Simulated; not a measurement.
Born–Oppenheimer molecular dynamics of C2H4ClF (8 atoms, charge 0, multiplicity 1). It starts at the highest image of a converged band. Of that band: Neighbouring images differ by up to 1.7 eV, so the band resolves the path poorly. A vibrational analysis at the climbing image gives one clearly imaginary mode, 1461i cm⁻¹: a first-order saddle point.

All numbers below come from RKS B3LYP-D4/STO-3G.

| Property | Result |
| --- | --- |
| ensemble | NVE (velocity Verlet) |
| time step | 0.5 fs |
| steps asked | 200 |
| starting velocities drawn for | 300 K |
| seed | 10227 |

First frame:

```xyz
8
Properties=species:S:1:pos:R:3
Cl -1.499 -0.938 1.387
C -0.360 0.235 -0.720
F -0.591 -0.678 -1.670
H -1.091 1.080 -0.686
C 0.775 0.143 0.180
H 1.570 -0.544 -0.138
H 1.123 1.112 0.563
H 0.073 -0.410 1.084
```

Question: What does the run give?

Answer: All steps were run.

- steps done: 200
- time covered: 100 fs
- mean temperature over the second half: 1993 K
- spread of the potential energy over the second half: 73.1 meV per atom
- mean potential energy of the second half above the start: -164.1 meV per atom

The conserved energy stayed within 0.34 meV per atom of its start (net change -0.31 meV per atom), so the integration is sound. The system heated up, since it started high on the potential surface and ran downhill. A run of 0.1 ps of so small a system gives no equilibrium averages. The orbitals stay closed-shell, which can raise the energy where a bond breaks towards radicals; this wasn't checked here. Limits of this set-up: minimal basis.

Question: What happens to the structure?

Answer: The step under study would form Cl1–H8 and break Cl1–C2, C5–H8. These pairs go: Cl1–H8 1.69 → 2.88 Å, Cl1–C2 2.67 → 1.75 Å, C5–H8 1.27 → 1.11 Å. In the last frame they stand as before the step (other bonds may differ from the relaxed reactants and products). It ends as one piece, C2H4ClF. Pairs count as bonded within 1.25 times the sum of covalent radii (0.12 Å more for H–H). The details hang on the random start.

Question: How do temperature and energy run in time?

Answer: 
| time (fs) | T (K) | potential energy less start (eV) | conserved less start (meV/atom) |
| --- | --- | --- | --- |
| 0.0 | 300 | 0.000 | 0.00 |
| 3.0 | 120 | 0.142 | 0.24 |
| 6.0 | 55 | 0.192 | 0.25 |
| 9.0 | 213 | 0.068 | 0.11 |
| 12.0 | 202 | 0.078 | 0.25 |
| 15.0 | 254 | 0.038 | 0.24 |
| 18.0 | 642 | -0.264 | 0.12 |
| 21.0 | 1088 | -0.609 | 0.26 |
| 24.0 | 1649 | -1.046 | 0.00 |
| 27.0 | 1973 | -1.297 | 0.08 |
| 30.0 | 2330 | -1.573 | 0.20 |
| 33.0 | 2809 | -1.947 | -0.15 |
| 36.0 | 2762 | -1.910 | 0.00 |
| 39.0 | 2280 | -1.535 | 0.05 |
| 42.0 | 1868 | -1.215 | 0.08 |
| 45.0 | 2170 | -1.449 | 0.14 |
| 48.0 | 2501 | -1.709 | -0.17 |
| 51.0 | 2145 | -1.430 | 0.15 |
| 54.0 | 2345 | -1.585 | 0.23 |
| 57.0 | 2882 | -2.004 | -0.19 |
| 60.0 | 2528 | -1.727 | 0.06 |
| 63.0 | 1753 | -1.125 | 0.17 |
| 66.0 | 1040 | -0.574 | 0.03 |
| 69.0 | 501 | -0.153 | 0.32 |
| 72.0 | 664 | -0.282 | 0.04 |
| 75.0 | 1100 | -0.620 | 0.01 |
| 78.0 | 1747 | -1.120 | 0.26 |
| 81.0 | 2865 | -1.991 | -0.26 |
| 84.0 | 3034 | -2.121 | -0.14 |
| 87.0 | 2275 | -1.531 | 0.12 |
| 90.0 | 1923 | -1.259 | 0.03 |
| 93.0 | 2103 | -1.398 | 0.11 |
| 96.0 | 2352 | -1.591 | 0.10 |
| 99.0 | 2679 | -1.847 | -0.19 |

The run took 4.4 min on 1 thread of Arm Neoverse V1, with other jobs on the host, peak memory 0.19 GiB.
